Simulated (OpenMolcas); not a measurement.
**A workflow on triplet AlHClF**

Wanted: a single-point energy (UHF/STO-3G), then the energy (CASSCF(2,2)/STO-3G), then a single-point energy (CASPT2(2,2)/STO-3G), then the energy (SC-NEVPT2(2,2)/STO-3G), then a single-point energy (MRCI(2,2)/STO-3G) of triplet AlHClF. 

Program for the calculation: OpenMolcas 26.06.

2 further runs of the same task are left out: 1 for a known fault of the program, 1 set aside as unsound or not needed.

## (1) Starting point

The species is AlHClF (4 atoms), meant as a triplet with charge 0. As SMILES of the parent species, `[F][AlH][Cl]`. The shape comes from GFN2-xTB, which is rough for such elements, and wasn't checked as a minimum. That shape belongs to the parent species and isn't relaxed for this state.

Bond lengths: F1–Al2 1.649 Å, Al2–Cl3 2.017 Å, Al2–H4 1.507 Å. Angles: F1–Al2–Cl3 122.7°, F1–Al2–H4 112.7°, Cl3–Al2–H4 124.6°.

## (2) The energy at UHF/STO-3G (run 1)

The input, geom.xyz:

```xyz
4

F      0.511540    -0.961280     1.247950
Al     0.062570     0.041320     0.018420
Cl    -1.614690    -0.246020    -1.063620
H      1.040570     1.165980    -0.202740
```

The input, step1.inp:

```
* AlClFH Hartree-Fock

&GATEWAY
  BASLIB = $CurrDir
  COORD = geom.xyz
  BASIS = STO-3G
  GROUP = NoSym

&SEWARD

&SCF
  UHF
  SPIN = 3
  SCRAMBLE = 0.25
  PRORBITALS = 1 1
```

The basis set STO-3G is read from a file made from the Basis Set Exchange's data (not shown).

Command:

```sh
$ export MOLCAS_MEM=1860
$ pymolcas step1.inp > step1.log
```

Output, cut to the lines that bear on the results:

```text
--- Start Module: gateway ---
[...]
--- Stop Module: gateway /rc=_RC_ALL_IS_WELL_ ---
--- Start Module: seward ---
[...]
      Basis functions           24
--- Stop Module: seward /rc=_RC_ALL_IS_WELL_ ---
[...]
--- Start Module: scf ---
[...]
       Convergence after  70 Iterations
[...]
::    Total SCF energy                               -792.0520596259
[...]
      Total spin, S                                     1.0062903303
[...]
      Total electronic charge=   40.000000
      Total            charge=   -0.000000
[...]
      Dipole Moment (debye):
      Origin of the operator (angstrom)=   -0.5370   -0.2999   -0.1610
                   X=  3.2553E+00               Y= -2.3155E+00               Z=  4.3169E+00           Total=  5.8817E+00
      Quadrupole Moment (debye*angstrom):
[...]
--- Stop Module: scf /rc=_RC_ALL_IS_WELL_ ---
[...]
```

Run time: 4.2 s. Hardware: 1 thread of Intel Xeon Platinum 8259CL at 2.50GHz (Skylake/Cascade Lake), shared host; peak memory 0.37 GiB.

## (3) A single-point energy at CASSCF(2,2)/STO-3G (run 2)

geom.xyz is that of step 2.

The input, step2.input:

```
>>> EXPORT MOLCAS_PRINT=2
&GATEWAY
BasLib
$CurrDir
Coord
geom.xyz
Basis
STO-3G
Group
NoSym
&SEWARD
&RASSCF
FileOrb
$CurrDir/step1.UnaOrb
Spin
3
Nactel
2 0 0
Inactive
19
Ras2
2
OrbListing
Nothing
```

The basis set STO-3G is read from a file made from the Basis Set Exchange's data (not shown).

Command:

```sh
$ export MOLCAS_MEM=1860
$ pymolcas step2.input > step2.log
```

Output, cut to the lines that bear on the results:

```text
--- Start Module: gateway ---
[...]
--- Stop Module: gateway /rc=_RC_ALL_IS_WELL_ ---
--- Start Module: seward ---
[...]
      Basis functions           24
--- Stop Module: seward /rc=_RC_ALL_IS_WELL_ ---
--- Start Module: rasscf ---
[...]
      Number of active orbitals                  2
[...]
      Spin quantum number                      1.0
[...]
      Active orbitals                            2
[...]
      Number of CSFs                             1
[...]
      Number of root(s) required                 1
[...]
      Convergence after 27 iterations
[...]
      printout of CI-coefficients larger than  0.05 for root  1
      energy=    -792.049078
      conf/sym  11     Coeff  Weight
             1  uu   1.00000 1.00000
      Natural orbitals and occupation numbers for root  1
      sym 1:   1.000000   1.000000
      ************************************************************************************************************************
      *                                                    Final results                                                     *
[...]
::    RASSCF root number  1 Total energy:   -792.04907799
[...]
      Total electronic charge=   40.000000
      Total            charge=   -0.000000
[...]
      Dipole Moment (debye):
      Origin of the operator (angstrom)=   -0.5370   -0.2999   -0.1610
                   X=  3.5097E+00               Y= -2.5631E+00               Z=  3.9569E+00           Total=  5.8774E+00
      Quadrupole Moment (debye*angstrom):
[...]
--- Stop Module: rasscf /rc=_RC_ALL_IS_WELL_ ---
[...]
```

Run time: 2.9 s. Hardware: 1 thread of Intel Xeon Platinum 8259CL at 2.50GHz (Skylake/Cascade Lake), shared host; peak memory 0.37 GiB.

## (4) The energy at CASPT2(2,2)/STO-3G (run 3)

geom.xyz is that of step 3.

The input, step3.input:

```
* AlClFH CASPT2
&gateway
baslib
$CurrDir
coord
geom.xyz
basis
STO-3G
group
NoSym
&seward
&rasscf
fileorb
$CurrDir/step2.RasOrb
spin
3
nactel
2 0 0
inactive
19
ras2
2
orblisting
Nothing
&caspt2
imaginary
0.1
frozen
11
```

The basis set STO-3G is read from a file made from the Basis Set Exchange's data (not shown).

Command:

```sh
$ export MOLCAS_MEM=1860
$ pymolcas step3.input > step3.log
```

Output, cut to the lines that bear on the results:

```text
--- Start Module: gateway ---
[...]
--- Stop Module: gateway /rc=_RC_ALL_IS_WELL_ ---
[...]
      Basis functions           24
[...]
--- Start Module: rasscf ---
[...]
      Number of active orbitals                  2
[...]
      Spin quantum number                      1.0
[...]
      Active orbitals                            2
[...]
      Number of CSFs                             1
[...]
      Number of root(s) required                 1
[...]
      Convergence after  4 iterations
[...]
      printout of CI-coefficients larger than  0.05 for root  1
      energy=    -792.049078
      conf/sym  11     Coeff  Weight
             1  uu   1.00000 1.00000
      Natural orbitals and occupation numbers for root  1
      sym 1:   1.000000   1.000000
      ************************************************************************************************************************
      *                                                    Final results                                                     *
[...]
::    RASSCF root number  1 Total energy:   -792.04907799
[...]
      Total electronic charge=   40.000000
      Total            charge=   -0.000000
[...]
      Dipole Moment (debye):
      Origin of the operator (angstrom)=   -0.5370   -0.2999   -0.1610
                   X=  3.5097E+00               Y= -2.5631E+00               Z=  3.9568E+00           Total=  5.8774E+00
      Quadrupole Moment (debye*angstrom):
[...]
--- Stop Module: rasscf /rc=_RC_ALL_IS_WELL_ ---
--- Start Module: caspt2 ---
[...]
 ###    WARNING: User changed nr of frozen orbitals.                         ###
 ###############################################################################
[...]
      E2 (Variational):          -0.0277768244
      Total energy:            -792.0768548097
[...]
      Reference weight:           0.98471
[...]
::    CASPT2 Root  1     Total energy:   -792.07685481
[...]
--- Stop Module: caspt2 /rc=_RC_ALL_IS_WELL_ ---
[...]
```

Wall time 2.4 s (1 thread of Intel Xeon Platinum 8259CL at 2.50GHz (Skylake/Cascade Lake), shared host); peak memory 0.37 GiB.

(Continued in part 2 of 2.)
